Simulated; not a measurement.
System: rock-salt SrS. Method: revPBE (PAW).

Settings: plane-wave cutoff 520 eV, 10×10×10 k mesh, Fermi–Dirac smearing 0.01 eV, scalar-relativistic PAW data made under PBE.

Response to compression and expansion:

```json
[
 {"V (Å³/atom)": "26.877", "P (GPa)": "3.15", "direct gap at Γ (eV)": "3.913", "smallest gap on the k mesh (eV)": "2.556"},
 {"V (Å³/atom)": "27.449", "P (GPa)": "1.99", "direct gap at Γ (eV)": "3.799", "smallest gap on the k mesh (eV)": "2.600"},
 {"V (Å³/atom)": "28.020", "P (GPa)": "0.94", "direct gap at Γ (eV)": "3.690", "smallest gap on the k mesh (eV)": "2.640"},
 {"V (Å³/atom)": "28.592", "P (GPa)": "0.00", "direct gap at Γ (eV)": "3.585", "smallest gap on the k mesh (eV)": "2.678"},
 {"V (Å³/atom)": "29.164", "P (GPa)": "-0.85", "direct gap at Γ (eV)": "3.484", "smallest gap on the k mesh (eV)": "2.711"},
 {"V (Å³/atom)": "29.736", "P (GPa)": "-1.61", "direct gap at Γ (eV)": "3.388", "smallest gap on the k mesh (eV)": "2.742"},
 {"V (Å³/atom)": "30.308", "P (GPa)": "-2.30", "direct gap at Γ (eV)": "3.295", "smallest gap on the k mesh (eV)": "2.770"}
]
```

The fundamental gap (2.68 eV at the equilibrium volume, with added k points) lies elsewhere than Γ–Γ.

Spin–orbit coupling is not included.
